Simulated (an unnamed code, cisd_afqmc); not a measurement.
Species: CHCl2, charge 0, doublet. CHCl2 (SMILES Cl[CH]Cl, doublet).
B3LYP-D3(BJ)/def2-TZVP minimum from the unnamed code:
```xyz
4

C      0.1584    -0.0036     0.6688
Cl    -0.0688     1.4728    -0.1507
Cl    -0.0358    -1.4714    -0.1744
H      0.8276    -0.0029     1.5147
```
Charge 0, spin multiplicity 2.

Quantity: enthalpy of formation at 298 K (by atomisation, with harmonic B3LYP-D3(BJ) thermal terms and the atoms' measured values of the G2/97 table; no spin-orbit terms), in kcal/mol. Open shells are spin-unrestricted; no spin-orbit coupling. Cores are frozen in correlated methods. Rows without X2C or -DK are non-relativistic. AFQMC/CISD: phaseless, guided by CISD from CCSD amplitudes; bars are statistical, one sigma. Outlying blocks are dropped, and bars are widened where a walk drifts. Over all cases where full CI ran beside it in this data, AFQMC minus full CI had a median of +0.1 mEh and passed +0.4 mEh in a tenth of the cases. CBS(X,Y): correlation extrapolated as X^-3, Hartree-Fock from the larger set (Q,5: extrapolated as (X+1)exp(-9√X)). A bracket is a step between two methods taken in the basis named. The functionals are non-relativistic, so their misses hold any scalar relativity. Double hybrids freeze cores in their MP2 part. '+ core + X2C': CCSD(T) terms for core correlation (cc-pwCVTZ, 1s frozen past Ne) and scalar relativity (cc-pVTZ-DK). For partners of very few electrons the exact lower level stands in for a higher one.

| level | program | enthalpy of formation at 298 K (kcal/mol) | difference against the last row |
|---|---|---|---|
| PBE/def2-TZVPD | unnamed code | 4.2 | -14.6 |
| B3LYP/def2-TZVPD | unnamed code | 23.8 | 5.0 |
| B2GP-PLYP/def2-TZVPD | unnamed code | 25.1 | 6.3 |
| MP2/aug-cc-pV(T+d)Z | unnamed code | 19.1 | 0.3 |
| MP2/CBS(cc-pV(T+d)Z,cc-pV(Q+d)Z) | unnamed code | 11.4 | -7.4 |
| CCSD/aug-cc-pV(T+d)Z | unnamed code | 36.0 | 17.2 |
| CCSD(T)/cc-pV(Q+d)Z | unnamed code | 25.0 | 6.2 |
| CCSDT(Q)/aug-cc-pV(D+d)Z | unnamed code | 43.9 | 25.1 |
| CCSDT(Q)/cc-pV(D+d)Z | unnamed code | 47.3 | 28.5 |
| AFQMC/CISD/cc-pV(D+d)Z | cisd_afqmc | 47.2 ± 0.3 | 28.4 |
| CCSD(T)/CBS(cc-pV(Q+d)Z,cc-pV(5+d)Z) + [CCSDT(Q) - CCSD(T)]/cc-pV(D+d)Z + core + X2C | unnamed code | 18.8 | 0.0 |
